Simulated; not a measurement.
Harmonic frequencies (cm⁻¹) at PBE0-D4/def2-TZVP from the program: 175, 341, 456, 587, 765, 886, 1066, 1081, 1339, 1664, 3259, 3260.

(1) Which molecule is it?
A. `C=C=C=O`
B. `O=c1cc1`
C. `C#CC=O`
D. `C1=COC=1`

## Answers

(1) D.

Wall-clock times of runs on species here: PBE0-D4/def2-TZVP vibrational analysis (4 runs), 19 to 69 s each. They ran on 2 to 4 threads of various AMD EPYC, Arm Neoverse and Intel Xeon processors. Shared hosts; development build.
